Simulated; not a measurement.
System: sum formula H9Si4O3Cl, charge 0, multiplicity 1. 
Coordinates optimised at B3LYP-D3(BJ)/def2-TZVP:
SMILES: [SiH3]O[Si](O[SiH3])(O[SiH3])Cl
```xyz
17

Si    -0.0084     3.0342    -0.6898
O      0.2936     1.5979     0.0559
Si    -0.0042     0.0167     0.0542
Cl     0.1408    -0.6860    -1.8791
O     -1.4910    -0.2672     0.5996
Si    -2.7099    -1.3697     0.6966
O      1.0753    -0.7498     0.9681
Si     2.6366    -1.2580     1.0871
H     -1.4590     3.1749    -0.9454
H      0.7301     3.0934    -1.9692
H      0.4531     4.1094     0.2112
H     -3.3880    -1.4753    -0.6128
H     -2.1663    -2.6905     1.0834
H     -3.6601    -0.8940     1.7220
H      2.8613    -1.6823     2.4837
H      3.5550    -0.1509     0.7401
H      2.8597    -2.3955     0.1695
```
Charge 0, spin multiplicity 1.


Property: enthalpy of formation at 298 K (from the atomisation energy, B3LYP-D3(BJ)/def2-TZVP harmonic zero-point and thermal terms from the program, and the atoms' enthalpies of formation in the G2/97 table, which holds older values for B and Si; no spin-orbit terms, and no core term in the frozen-core levels), in eV. Valence correlation only, unless marked. Open shells are spin-unrestricted. No spin-orbit coupling. No relativistic terms. The coupled-cluster limit lacks core correlation, which all-electron functionals hold. CBS(X,Y): correlation extrapolated as X^-3; Hartree-Fock from the larger set. [CCSD(T)-MP2]/basis is that difference in the basis named.

```csv
level,program,enthalpy of formation at 298 K (eV)
HF/aug-cc-pV(D+d)Z,unnamed code,3.43
HF/cc-pV(Q+d)Z,unnamed code,1.25
PBE0/STO-3G,unnamed code,-21.71
PBE0-D3(BJ)/def2-TZVP,unnamed code + dftd3,-12.97
```

Question: Estimate the value at RI-MP2/CBS(aug-cc-pV(T+d)Z,aug-cc-pV(Q+d)Z)+[CCSD(T)-MP2]/aug-cc-pV(T+d)Z as computed with an electronic-structure code.

Answer: -14.67 eV
